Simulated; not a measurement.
in.yaml

```yaml
crystal:
  periodic: [false, false, false]
  atoms:
    - {symbol: W, position_ang: [0.000000, 0.000000, 0.000000]}
    - {symbol: H, position_ang: [0.000000, 0.000000, 5.893000]}
basis:
  gaussian: {orbitals: def2-SVP}
magnetization: {spin_polarized: true, initial_magnetization: 5}
correlation: {method: ccsdt_q, electrons: outside_noble_gas}
```

```sh
$ dft run in.yaml --threads 1 --pin off --events-out ev --progress --plain --max-ram 2393MiB
```

Output:

```
608 factors; integrals over basis functions are off by at most 7.5e-8 eV
mean field evaluation 1: about -1817.5546 eV, gradient 6.7e0 eV
mean field evaluation 2: about -1817.5557 eV, gradient 6.8e0 eV
mean field evaluation 4: about -1818.0304 eV, gradient 5.8e-1 eV
mean field evaluation 8: about -1818.0426 eV, gradient 1.4e-2 eV
mean field evaluation 16: about -1818.1082 eV, gradient 2.5e-1 eV
mean field evaluation 32: about -1818.1165 eV, gradient 5.9e-4 eV
mean field evaluation 64: about -1818.0677 eV, gradient 3.8e-1 eV
mean field evaluation 96: about -1818.0427 eV, gradient 3.6e-4 eV
mean field evaluation 128: about -1817.9872 eV, gradient 1.8e0 eV
mean field evaluation 160: about -1818.0014 eV, gradient 1.6e0 eV
...
mean field -1819.16995009 eV, -66.8532625882 hartree, gradient 1.6e-6 eV, S^2 9.754516; 32 other end points of the search recorded, 0 dependent functions left out
determinant -1819.16995009 eV, -66.8532625882 hartree, with singles and doubles -1820.82281608 eV, -66.9140042931 hartree
determinant -1818.11658743 eV, -66.8145522243 hartree, with singles and doubles -1820.21810399 eV, -66.8917815334 hartree
determinant -1818.11657327 eV, -66.8145517038 hartree, with singles and doubles -1820.21809367 eV, -66.8917811544 hartree
determinant -1818.11641852 eV, -66.8145460171 hartree, with singles and doubles -1820.21797696 eV, -66.8917768652 hartree
determinant -1818.11640371 eV, -66.8145454728 hartree, with singles and doubles -1820.21796606 eV, -66.8917764647 hartree
determinant -1818.11638959 eV, -66.8145449540 hartree, with singles and doubles -1820.21795575 eV, -66.8917760857 hartree
determinant -1818.04267079 eV, -66.8118358379 hartree, with singles and doubles -1820.17971303 eV, -66.8903706917 hartree
determinant -1818.04261283 eV, -66.8118337081 hartree, with singles and doubles -1820.17966243 eV, -66.8903688322 hartree
determinant -1816.98213722 eV, -66.7728619479 hartree, with singles and doubles -1818.43558832 eV, -66.8262752910 hartree
determinant -1816.73478005 eV, -66.7637717399 hartree, with singles and doubles -1819.58006480 eV, -66.8683340259 hartree
determinant -1816.73474043 eV, -66.7637702837 hartree, with singles and doubles -1819.64498211 eV, -66.8707196930 hartree
determinant -1816.73470546 eV, -66.7637689986 hartree, with singles and doubles -1819.64498034 eV, -66.8707196278 hartree
determinant -1816.40804542 eV, -66.7517644635 hartree, with singles and doubles -1817.58313910 eV, -66.7949483598 hartree
determinant -1816.40361119 eV, -66.7516015086 hartree, with singles and doubles -1817.57812270 eV, -66.7947640104 hartree
determinant -1816.37301778 eV, -66.7504772215 hartree, with singles and doubles -1817.56007523 eV, -66.7941007781 hartree
determinant -1816.36844096 eV, -66.7503090265 hartree, with singles and doubles -1817.55305243 eV, -66.7938426952 hartree
determinant -1816.27392141 eV, -66.7468354971 hartree, with singles and doubles -1817.47396360 eV, -66.7909362341 hartree
determinant -1816.26923327 eV, -66.7466632113 hartree, with singles and doubles -1817.47056825 eV, -66.7908114574 hartree
determinant -1816.06731850 eV, -66.7392429802 hartree, with singles and doubles -1818.17932160 eV, -66.8168576625 hartree
determinant -1816.06724936 eV, -66.7392404394 hartree, with singles and doubles -1818.18002165 eV, -66.8168833888 hartree
determinant -1816.06722181 eV, -66.7392394269 hartree, with singles and doubles -1818.18004012 eV, -66.8168840678 hartree
4 core orbitals not correlated: weight in the atoms' cores, before any rotation towards them, 0.999 or more for the frozen orbitals, at most 0.000 for the correlated occupied ones
reference -1819.16995009 eV, -66.8532625882 hartree; 6, 1 occupied and 27, 32 virtual orbitals, 608 factors
second order -1.43847667 eV of doubles, -0.00000000 eV of singles
...
cycle  30  -1.67459739 eV  change   -6.4e-8 eV  update   3.9e-6
cycle  31  -1.67459755 eV  change   -1.6e-7 eV  update   5.4e-6
cycle  32  -1.67459762 eV  change   -7.0e-8 eV  update   4.2e-6
cycle  33  -1.67459751 eV  change    1.1e-7 eV  update   6.3e-6
cycle  34  -1.67459741 eV  change    1.1e-7 eV  update   5.8e-6
cycle  35  -1.67459747 eV  change   -6.3e-8 eV  update   3.0e-6
cycle  36  -1.67459751 eV  change   -3.6e-8 eV  update   3.2e-6
cycle  37  -1.67459750 eV  change    6.7e-9 eV  update   1.4e-6
cycle  38  -1.67459747 eV  change    2.8e-8 eV  update   2.1e-6
cycle  39  -1.67459744 eV  change    3.3e-8 eV  update   8.3e-7
perturbative correction -0.00050669 eV, -0.0000186206 hartree
Total energy: -1820.84505422 eV, -66.9148215295 hartree
```

The determinant's ⟨S²⟩ is 9.75 against 8.75 for a pure state.

Ran on 1 thread of Arm Neoverse V2, shared host: 10 s wall, 0.16 GiB peak host memory.
